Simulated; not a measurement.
**Ga2Re: from a trial structure to a relaxed crystal**

All numbers below come from DFT PBE, scalar-relativistic, plane waves, PAW. Cutoff 420 eV, Γ-centred k mesh, Gaussian smearing, no spin polarisation in the final step.

Ga2Re was placed on the anatase structure type (I4_1/amd, No. 141), with Re in place of Ti, Ga in place of O, at a guessed volume.

```
Ga Re
1.0
    -2.17498    2.17498    5.46705
     2.17498   -2.17498    5.46705
     2.17498    2.17498   -5.46705
Ga Re
4 2
Direct
  0.20660 0.20660 0.00000
  0.95660 0.45660 0.50000
  0.54340 0.04340 0.50000
  0.79340 0.79340 0.00000
  0.00000 0.00000 0.00000
  0.75000 0.25000 0.50000
```

Steps on the 6×6×6 mesh (6 atoms). 11 of 11 steps are shown, and the free energy counts from the last. Trial steps that were taken back and renewals of the plane-wave basis can be among the rows.

| step | ΔF (meV/atom) | V (Å³/atom) | P (GPa) | largest force component (eV/Å) |
| --- | --- | --- | --- | --- |
| 1 | 1197.4 | 17.24 | 54.68 | 3.095 |
| 2 | 548.6 | 19.58 | 22.97 | 1.739 |
| 3 | 233.4 | 20.98 | 6.63 | 1.035 |
| 4 | 104.5 | 21.00 | -0.07 | 0.549 |
| 5 | 45.6 | 20.20 | -1.35 | 0.337 |
| 6 | 12.2 | 19.12 | -0.31 | 0.187 |
| 7 | 7.4 | 18.48 | 0.77 | 0.075 |
| 8 | 7.0 | 18.63 | 0.00 | 0.020 |
| 9 | 0.5 | 18.63 | 0.62 | 0.023 |
| 10 | 0.0 | 18.72 | -0.10 | 0.000 |
| 11 | 0.0 | 18.72 | -0.11 | 0.000 |

A final relaxation ran on a 10×10×10 mesh. The relaxed crystal, I4_1/amd (No. 141):

```cif
data_structure
_symmetry_space_group_name_H-M 'I4_1/amd:1'
_symmetry_Int_Tables_number 141
_cell_length_a 4.9395
_cell_length_b 4.9395
_cell_length_c 9.2056
_cell_angle_alpha 90.000
_cell_angle_beta 90.000
_cell_angle_gamma 90.000
_cell_volume 224.61
loop_
_atom_site_label
_atom_site_type_symbol
_atom_site_symmetry_multiplicity
_atom_site_Wyckoff_symbol
_atom_site_fract_x
_atom_site_fract_y
_atom_site_fract_z
_atom_site_occupancy
Ga1 Ga 8 e 0.00000 0.00000 0.27990 1
Re1 Re 4 a 0.00000 0.00000 0.00000 1
```

```yaml
Volume_per_atom: 18.72 Å³
Density: 9.63 g/cm³
Energy_over_the_elements: 0.48 eV/atom
Gap_on_the_10×10×10_mesh: 0 eV (a metal)
```

Energies over the elements count from the elements' standard structures at the same level, with no empirical corrections.

The final run used a 10×10×10 mesh on its 6-atom cell and 0.10 eV smearing. For metals, differences of a few meV/atom aren't resolved. Spin–orbit coupling is left out.

A structure relaxed within its symmetry needn't be a true minimum.

Cost: 3 runs of about 5.1 core-minutes in all, on Arm Neoverse V1 (shared hosts).